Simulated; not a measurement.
Input for the program: R-CCSD(T)/aug-cc-pV(D+d)Z on H2S (SMILES S). Files ending in .json are basis or fitting sets from the Basis Set Exchange.

Input:
```yaml
crystal:
  periodic: [false, false, false]
  atoms:
    - {symbol: S, position_ang: [0.43474475, -0.08633746, 4.10483596]}
    - {symbol: H, position_ang: [0.37199859, 1.02183277, 3.35021763]}
    - {symbol: H, position_ang: [0.45378084, -0.88452707, 3.02617026]}
basis:
  gaussian:
    orbitals: aug-cc-pV_D+d_Z.json
magnetization: {spin_polarized: false}
correlation: {method: ccsd_t, electrons: outside_noble_gas}
scf: {lower_state_search: off}
```

The log:

```
WARN dft: RAYON_NUM_THREADS=1 ignored (pool sized by the plan → 1); use --threads N
Functional definition: HF
these checks for a lower state are left out or cut short: stability, starts, cluster_reference, orbital_swaps, neighbouring_geometries, increment
integrals: 0.02 GiB planned
480 factors; integrals over basis functions are off by at most 1.2e-3 eV
mean field: 0.07 GiB planned
mean field evaluation 1: about -10848.6733 eV, gradient 1.1e1 eV
mean field evaluation 2: about -10848.6731 eV, gradient 1.1e1 eV
mean field evaluation 4: about -10849.2269 eV, gradient 1.3e0 eV
mean field evaluation 8: about -10849.2395 eV, gradient 4.9e-4 eV
mean field -10849.23952470 eV, -398.7021986539 hartree, gradient 1.3e-6 eV, S^2 0.000000; 0 other end points of the search recorded, 0 dependent functions left out
5 core orbitals not correlated
reference -10849.23952470 eV, -398.7021986539 hartree; 4, 4 occupied and 41, 41 virtual orbitals, 480 factors
second order -4.26307536 eV of doubles, -0.00000000 eV of singles
coupled cluster: 0.08 GiB planned
cycle   1  -4.74667934 eV  change   -4.8e-1 eV  update   4.9e-2
cycle   2  -4.90294846 eV  change   -1.6e-1 eV  update   1.6e-2
cycle   3  -4.91278053 eV  change   -9.8e-3 eV  update   3.8e-3
cycle   4  -4.91233454 eV  change    4.5e-4 eV  update   1.0e-3
cycle   5  -4.91195701 eV  change    3.8e-4 eV  update   2.7e-4
cycle   6  -4.91191337 eV  change    4.4e-5 eV  update   7.4e-5
cycle   7  -4.91192131 eV  change   -7.9e-6 eV  update   2.2e-5
cycle   8  -4.91191978 eV  change    1.5e-6 eV  update   7.0e-6
perturbative correction -0.14114147 eV, -0.0051868535 hartree
Total energy: -10854.29258595 eV, -398.8878952298 hartree
Checks for a lower state left out: stability, starts, cluster_reference, orbital_swaps, neighbouring_geometries, increment
```

The calculation finished and met its thresholds.

Cost: around 0.5 core-seconds (rough).
